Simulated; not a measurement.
Cubic ReO3, treated with HSE06 (PAW).

Numerical settings: plane-wave cutoff 460 eV, 8×8×8 k mesh, Fermi–Dirac smearing 0.05 eV, no spin polarisation, scalar-relativistic PAW data made under PBE.

Pressure at four volumes; x = ln(V/12.923 Å³). One pressure is withheld.

| V (Å³/atom) | x | P (GPa) |
|---|---|---|
| 12.277 | -0.0513 | 16.85 |
| 12.923 | 0.0000 | 0.51 |
| 13.212 | 0.0221 | -5.46 |
| 13.569 | 0.0488 | ? |

### Question
Pass a parabola P(x) through the three rows shown, estimate the bulk modulus and its pressure derivative near zero pressure, and predict the withheld pressure.

### Answer
Slopes between the rows: (0.51 − (16.85))/(0.0000 − (-0.0513)) = -318.52 and (-5.46 − (0.51))/(0.0221 − (0.0000)) = -270.14 GPa. Their difference over the span 0.0734 is c = 48.38/0.0734 = 659.1 GPa, so P(x) = 16.85 + (-318.52)(x − (-0.0513)) + 659.1 (x − (-0.0513))(x − (0.0000)). At the middle row B = −dP/dx = −[-318.52 + 659.1 × 0.0513] = 284.7 GPa, and B′ = dB/dP = 2c/B = 4.6. At x = 0.0488 the parabola gives -11.81 GPa; the run gives -11.89 GPa. The Birch–Murnaghan fit to the energies at all volumes has B0 = 281 GPa and B′ = 4.5.

Note: the run has no spin polarisation, so it can have missed a magnetic state.

Spin–orbit coupling is not included.
